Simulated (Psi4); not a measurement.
# MP2/CBS (density fitting, density fitting for correlation, extrapolation mp2/cc-pv[dt]z) run of C2F2 (SMILES FC#CF)

What is the vertical electron affinity of C2F2 at MP2/CBS (density fitting, density fitting for correlation, extrapolation mp2/cc-pv[dt]z)? 

The calculation is run with Psi4 1.11.

4 further runs of the same task are left out: 4 set aside as unsound or not needed.

### Step 1. The structure to begin with

C2F2 has 4 atoms, charge 0, and is taken as a singlet. As SMILES, `FC#CF`. Geometry: relaxed at PBE0-D4/def2-TZVP.

Bond lengths: F1–C2 1.277 Å, C2–C3 1.184 Å, C3–F4 1.277 Å. Angles: F1–C2–C3 180.0°, C2–C3–F4 180.0°.

### Step 2. A single-point energy at MP2/CBS (density fitting, density fitting for correlation, extrapolation mp2/cc-pv[dt]z)

Input file job.dat:

```
memory 1.6 GB

molecule {
  F     -0.25775864     0.24188494     3.50128456
  C     -0.06368377     0.05706973     1.10208828
  C      0.11602918    -0.11413946    -1.12136348
  F      0.31010406    -0.29895467    -3.52055977
  units bohr
}

set {
  scf_type df
}

E = energy("mp2/cc-pv[dt]z")
```

Run with:

```
$ psi4 -i job.dat -o job.out -n 1
```

job.out:

```text
[...]
  Running in ci symmetry.
[...]
  Nuclear repulsion =   95.510997052494531
[...]
  Multiplicity = 1
[...]
  Nalpha       = 15
  Nbeta        = 15
[...]
    Number of basis functions: 120
[...]
   @DF-RHF iter   1:  -274.53816494784911   -5.98140e-01   3.50971e-03 DIIS/ADIIS
[...]
   @DF-RHF iter  10:  -274.47690755212062   -5.11591e-13   1.80125e-09 DIIS
[...]
    Orbital Energies [Eh]
    ---------------------
    Doubly Occupied:
       1Ag   -26.386755     1Au   -26.386752     2Ag   -11.353338
       2Au   -11.349271     3Ag    -1.708375     3Au    -1.706337
       4Ag    -1.075007     4Au    -0.874992     5Ag    -0.831930
       5Au    -0.767001     6Au    -0.767001     6Ag    -0.748163
       7Ag    -0.748163     7Au    -0.422318     8Au    -0.422318
[...]
  @DF-RHF Final Energy:  -274.47690755212062
   => Energetics <=
    Nuclear Repulsion Energy =             95.5109970524945311
    One-Electron Energy =                -568.8803674785394833
    Two-Electron Energy =                 198.8924628739243303
    Total Energy =                       -274.4769075521206219
[...]
 Multipole Moments:
 ------------------------------------------------------------------------------------
     Multipole            Electronic (a.u.)      Nuclear  (a.u.)        Total (a.u.)
 ------------------------------------------------------------------------------------
 L = 1.  Multiply by 2.5417464519 to convert [e a0] to [Debye]
 Dipole X            :          0.0000000            0.0000000            0.0000000
 Dipole Y            :          0.0000000            0.0000000            0.0000000
 Dipole Z            :          0.0000000           -0.0000000           -0.0000000
 Magnitude           :                                                    0.0000000
[...]
```

Run time: 4.2 s. Hardware: 1 thread of Intel Xeon 6975P-C (Granite Rapids), shared host; peak memory 0.25 GiB.

### Step 3. The doublet anion at the same level

Input file job.py:

```python
import psi4

psi4.set_memory(1600000000)
psi4.set_num_threads(1)
psi4.set_output_file('output.dat', False)

molecule = psi4.geometry("""
-1 2
F     -0.136400     0.128000     1.852800
C     -0.033700     0.030200     0.583200
C      0.061400    -0.060400    -0.593400
F      0.164100    -0.158200    -1.863000
""")

psi4.set_options({
    'reference': 'uhf',
    'scf_type': 'df',
})

energy_value, wavefunction = psi4.energy('mp2/cc-pv[dt]z', return_wfn=True)
print('E =', round(energy_value, 9))
```

Run with:

```
$ python job.py
```

output.dat:

```text
[...]
  Running in ci symmetry.
[...]
  Nuclear repulsion =   95.510996951943412
[...]
  Multiplicity = 2
[...]
  Nalpha       = 16
  Nbeta        = 15
[...]
    Number of basis functions: 120
[...]
   @DF-UHF iter   1:  -274.29815288882304   -3.58128e-01   4.86022e-03 DIIS/ADIIS
[...]
   @DF-UHF iter  12:  -274.26732231030263   -9.66338e-13   5.90935e-09 DIIS
[...]
   @S^2 Observed:                7.582732685E-01
[...]
    Orbital Energies [Eh]
    ---------------------
    Alpha Occupied:
       1Au   -26.071018     1Ag   -26.071018     2Ag   -11.029754
       2Au   -11.025945     3Ag    -1.429818     3Au    -1.428164
       4Ag    -0.783625     4Au    -0.609948     5Ag    -0.555300
       5Au    -0.474619     6Au    -0.474619     6Ag    -0.456182
       7Ag    -0.456182     7Au    -0.130285     8Au    -0.130285
       9Au     0.181576
    Alpha Virtual:
       8Ag     0.519086     9Ag     0.519086    10Ag     0.531635
      10Au     0.743593    11Au     0.890550    12Au     0.890550
      11Ag     0.928600    12Ag     1.036132    13Ag     1.036132
[...]
  @DF-UHF Final Energy:  -274.26732231030263
   => Energetics <=
    Nuclear Repulsion Energy =             95.5109969519434117
    One-Electron Energy =                -577.8367457428118996
    Two-Electron Energy =                 208.0584264805658563
    Total Energy =                       -274.2673223103026316
  UHF NO Occupations:
  HONO-2 :    8 Au 1.9996396
  HONO-1 :    7 Ag 1.9967266
[...]
 Multipole Moments:
 ------------------------------------------------------------------------------------
     Multipole            Electronic (a.u.)      Nuclear  (a.u.)        Total (a.u.)
 ------------------------------------------------------------------------------------
 L = 1.  Multiply by 2.5417464519 to convert [e a0] to [Debye]
 Dipole X            :          0.0000000            0.0000000            0.0000000
 Dipole Y            :          0.0000000            0.0000000            0.0000000
 Dipole Z            :          0.0000000           -0.0000000           -0.0000000
 Magnitude           :                                                    0.0000000
[...]
```

The script printed:

```text
E = -275.377442554
```

Wall time 5.1 s (1 thread of Intel Xeon 6975P-C (Granite Rapids), shared host); peak memory 0.25 GiB.

### Step 4. Summary of results

Level: MP2/CBS (density fitting, density fitting for correlation, extrapolation mp2/cc-pv[dt]z).

| quantity | value |
| --- | --- |
| singlet C2F2: total energy | -275.50597 Eh |
| singlet C2F2: correlation energy | -938.2 mEh |
| doublet anion: total energy | -275.37744 Eh |
| doublet anion: correlation energy | -995.6 mEh |
| doublet anion: ⟨S²⟩ of the reference determinant | 0.758 |
| vertical electron affinity (to the doublet anion) | -3.497 eV |

In words: The anion lies 3.50 eV (337 kJ/mol) above the neutral: the electron isn't bound at this level, and such a value depends on the basis. Without diffuse functions anions come out too high.
